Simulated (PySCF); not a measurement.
C2H5O, charge -1, singlet, at the geometry of the source list (in this run its highest filled SCF level lies above zero, so its values depend strongly on the basis, on diffuse functions most of all). Base run: BLYP/def2-SVP (PySCF).

The PySCF input:
```python
from pyscf import gto, scf, dft

mol = gto.M(
    atom='''
C     1.12145800   -0.48206800    0.00000000
C    -0.04672300    0.47777600    0.00000000
O    -1.23680600   -0.30935500    0.00000000
H    -1.99334600    0.29984000    0.00000000
H    -0.00416600    1.12582200    0.88693300
H    -0.00416600    1.12582200   -0.88693300
H     1.08187600   -1.11892000    0.88588100
H     1.08187600   -1.11892000   -0.88588100
''',
    basis='def2-svp',
    charge=-1,
    verbose=5,
)

mf = dft.RKS(mol)
mf.xc = 'blyp'
mf.kernel()
mf.analyze()
```

The base run was repeated with changes; each row names its change, and settings that it needs were set with it.

```csv
change,E (Eh),HOMO (eV),HOMO-LUMO gap (eV),core-seconds (rough)
base,-154.15716,3.75,2.19,3
functional = lc_wpbe,-154.13292,0.04,8.88,8
functional = b3lyp5,-154.13227,2.90,3.57,4
functional = pbe0; dispersion = d3bj,-154.04850,2.61,4.12,3
"functional = pw91,pw91",-154.16301,3.58,2.32,3
functional = b97m_v,-154.19604,3.36,2.77,200
functional = bhandhlyp,-154.12663,1.63,5.77,3
functional = wb97x_v,-154.17138,0.38,8.35,200
functional = b3lyp; dispersion = d4,-154.23457,2.81,3.58,3
functional = wb97m_v,-154.14457,0.48,7.94,200
functional = mn12l,-154.05568,3.36,3.13,4
functional = hf,-153.25793,-0.11,9.71,0.5
functional = pw6b95,-154.40154,2.55,4.20,6
```

Total energies compare only within one method and basis.
